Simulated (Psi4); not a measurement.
**C3H9N (propylamine) at MP3/def2-SVP**

Aim: the vertical singlet–triplet gap of C3H9N (propylamine) at MP3/def2-SVP, from 2 runs. 

The calculation is run with Psi4 1.11.

### Step 1. The system as given

C3H9N has 13 atoms, charge 0, and is taken as a singlet. SMILES: `CCCN`. The coordinates come from a PBE0-D4/def2-TZVP relaxation.

Bond lengths: C1–C2 1.519 Å, C2–C3 1.526 Å, C3–N4 1.453 Å, C1–H5 1.092 Å, C1–H6 1.094 Å, C1–H7 1.093 Å, C2–H8 1.097 Å, C2–H9 1.096 Å, C3–H10 1.096 Å, C3–H11 1.095 Å, N4–H12 1.013 Å, N4–H13 1.012 Å. Some angles: C1–C2–C3 113.6°, C2–C3–N4 116.6°, C1–C2–H8 109.8°, C1–C2–H9 109.6°, C3–C2–H8 108.9°, C3–C2–H9 108.5°, C2–C1–H5 111.5°, C2–C1–H6 111.0°, C2–C1–H7 111.6°, C2–C3–H10 109.2°.

### Step 2. A single-point energy at MP3/def2-SVP

c3h9n.xyz reads:

```xyz
13
C3H9N
C     -1.377900     0.221800     0.509700
C     -0.298300    -0.788700     0.163000
C      1.099100    -0.182300     0.067600
N      1.304000     0.822500    -0.961500
H     -2.359000    -0.251500     0.588100
H     -1.167200     0.709300     1.466500
H     -1.456900     1.003200    -0.251000
H     -0.539700    -1.277600    -0.788900
H     -0.282600    -1.582700     0.918600
H      1.361700     0.270300     1.030600
H      1.826800    -0.983100    -0.098000
H      1.066200     0.451400    -1.873800
H      0.709100     1.626300    -0.805800
```

c3h9n.py reads:

```python
import psi4

psi4.set_memory(1600000000)
psi4.set_num_threads(1)
psi4.set_output_file('psi4.out', False)

with open('c3h9n.xyz') as f:
    atoms = ''.join(f.readlines()[2:])
geom = psi4.geometry('0 1\n' + atoms + 'symmetry c1\nno_reorient\nno_com')

psi4.set_options({
    'basis': 'def2-SVP',
    'puream': True,
    'e_convergence': 1e-09,
    'd_convergence': 1e-08,
    'scf_type': 'pk',
    'num_frozen_docc': 4,
    'mp_type': 'conv',
})

e_tot = psi4.energy("mp3", molecule=geom)
print(f'total energy {e_tot:.8f} hartree = {e_tot * 27.211386:.5f} eV')
for k, v in sorted(psi4.core.scalar_variables().items()):
    print(f'{k:45s} {v:18.10f}')
```

Run with:

```sh
$ python c3h9n.py
```

psi4.out:

```text
Psi4 1.11 release

   => Loading Basis Set <=

    Name: DEF2-SVP
    Role: ORBITAL
    Keyword: BASIS

         ---------------------------------------------------------
                                   SCF
                              RHF Reference
                        1 Threads,   1525 MiB Core
         ---------------------------------------------------------

  ==> Geometry <==

    Molecular point group: c1
    Full point group: C1

    Geometry (in Angstrom), charge = 0, multiplicity = 1:

[... 89 lines left out ...]
   @RHF iter   2:  -173.13750193200752   -1.19984e-01   2.15431e-03 ADIIS/DIIS
[... 4 lines left out ...]
   @RHF iter   7:  -173.16194746460081   -2.90618e-07   1.10853e-06 DIIS
[... 4 lines left out ...]
  Energy and wave function converged.
[... 35 lines left out ...]
    Two-Electron Energy =                 190.9291271084341588
[... 38 lines left out ...]
 OEINTS: Overlap, kinetic, potential, dipole, and quadrupole integrals
[... 68 lines left out ...]
  MAX_MOGRAD_CONVERGENCE        => (empty)
[... 98 lines left out ...]
	SCS-MP2 Total Energy (a.u.)        :  -173.77541906767345
[... 5 lines left out ...]
	MP2 Total Energy (a.u.)            :  -173.77331779855839
[... 2 lines left out ...]
	Computing MP3 energy using SCF MOs (Canonical MP3)...
	==============================================================================
	Nuclear Repulsion Energy (a.u.)    :   133.63473385473461
	SCF Energy (a.u.)                  :  -173.16194748251701
	REF Energy (a.u.)                  :  -173.16194748251701
	Alpha-Alpha Contribution (a.u.)    :    -0.06685566288391
	Alpha-Beta Contribution (a.u.)     :    -0.52533127724921
	Beta-Beta Contribution (a.u.)      :    -0.06685566288391
	MP2.5 Correlation Energy (a.u.)    :    -0.63520645952920
	MP2.5 Total Energy (a.u.)          :  -173.79715394204621
	SCS-MP3 Total Energy (a.u.)        :  -173.78733713941736
	3rd Order Energy (a.u.)            :    -0.04767228697563
	MP3 Correlation Energy (a.u.)      :    -0.65904260301702
	MP3 Total Energy (a.u.)            :  -173.82099008553402
	==============================================================================

	total time  =         10 seconds =       0.17 minutes
```

Run time: 16 s. Hardware: 1 thread of AMD EPYC 7R43 (Zen 3), shared host; peak memory 0.93 GiB.

### Step 3. The triplet at the same level

c3h9n.inp reads:

```
memory 1600 MB

molecule {
  0 3
  C     -1.377900     0.221800     0.509700
  C     -0.298300    -0.788700     0.163000
  C      1.099100    -0.182300     0.067600
  N      1.304000     0.822500    -0.961500
  H     -2.359000    -0.251500     0.588100
  H     -1.167200     0.709300     1.466500
  H     -1.456900     1.003200    -0.251000
  H     -0.539700    -1.277600    -0.788900
  H     -0.282600    -1.582700     0.918600
  H      1.361700     0.270300     1.030600
  H      1.826800    -0.983100    -0.098000
  H      1.066200     0.451400    -1.873800
  H      0.709100     1.626300    -0.805800
  symmetry c1
}

set {
  reference       uhf
  puream          true
  e_convergence   1e-09
  d_convergence   1e-08
  scf_type        pk
  num_frozen_docc 4
  maxiter         100
  mp_type         conv
}

energy("mp3/def2-SVP")
```

Run with:

```sh
$ psi4 -i c3h9n.inp -o c3h9n.out -n 1
```

c3h9n.out:

```text
Psi4 1.11 release

   => Loading Basis Set <=

    Name: DEF2-SVP
    Role: ORBITAL
    Keyword: BASIS

         ---------------------------------------------------------
                                   SCF
                              UHF Reference
                        1 Threads,   1525 MiB Core
         ---------------------------------------------------------

  ==> Geometry <==

    Molecular point group: c1
    Full point group: C1

    Geometry (in Angstrom), charge = 0, multiplicity = 3:

[... 88 lines left out ...]
   @UHF iter   1:  -172.76288748969836   -1.70060e-01   4.02837e-03 ADIIS/DIIS
[... 6 lines left out ...]
   @UHF iter   8:  -172.93063137437053   -3.78070e-05   1.42742e-05 DIIS
[... 6 lines left out ...]
   @UHF iter  15:  -172.93067060766191   -2.23947e-08   2.13698e-07 DIIS
[... 9 lines left out ...]
   @S^2 Expected:                2.000000000E+00
[... 54 lines left out ...]
    One-Electron Energy =                -495.9066778538435756
[... 61 lines left out ...]
  CCL_ENERGY                    => (empty)
[... 107 lines left out ...]
  RMS_MOGRAD_CONVERGENCE        => (empty)
[... 52 lines left out ...]
	MP2 Total Energy (a.u.)            :  -173.51775051494130
[... 2 lines left out ...]
	Computing MP3 energy using SCF MOs (Canonical MP3)...
	==============================================================================
	Nuclear Repulsion Energy (a.u.)    :   133.63473385473461
	SCF Energy (a.u.)                  :  -172.93067060886571
	REF Energy (a.u.)                  :  -172.93067060886571
	Alpha-Alpha Contribution (a.u.)    :    -0.07751188548755
	Alpha-Beta Contribution (a.u.)     :    -0.50447159957524
	Beta-Beta Contribution (a.u.)      :    -0.05641422917351
	MP2.5 Correlation Energy (a.u.)    :    -0.61273881015593
	MP2.5 Total Energy (a.u.)          :  -173.54340941902166
	SCS-MP3 Total Energy (a.u.)        :  -173.52979619053886
	3rd Order Energy (a.u.)            :    -0.05131780816069
	MP3 Correlation Energy (a.u.)      :    -0.63839771423629
	MP3 Total Energy (a.u.)            :  -173.56906832310199
	==============================================================================

	total time  =         26 seconds =       0.43 minutes

    Psi4 run time: 0:00:32.81
```

Run time: 35 s. Hardware: 1 thread of AMD EPYC 7R43 (Zen 3), shared host; peak memory 0.99 GiB.

### Step 4. What came out

Level: MP3/def2-SVP, 4 core orbitals frozen.

| quantity | value |
| --- | --- |
| singlet: total energy | -173.82099 Eh |
| singlet: HOMO energy (Hartree–Fock orbitals) | -10.38 eV |
| singlet: LUMO energy (Hartree–Fock orbitals) | 4.62 eV |
| singlet: HOMO–LUMO gap (Hartree–Fock orbitals) | 15.00 eV |
| singlet: correlation energy (4 core orbitals frozen) | -659.0 mEh |
| triplet: total energy | -173.56907 Eh |
| triplet: HOMO energy (Hartree–Fock orbitals) (highest over α and β) | -2.22 eV |
| triplet: LUMO energy (Hartree–Fock orbitals) (lowest over α and β) | 0.72 eV |
| triplet: correlation energy (4 core orbitals frozen) | -638.4 mEh |
| triplet: ⟨S²⟩ | 2.010 |
| vertical energy of the triplet above the singlet | 6.855 eV |

At this shape the triplet lies 6.86 eV (158 kcal/mol) above the singlet.
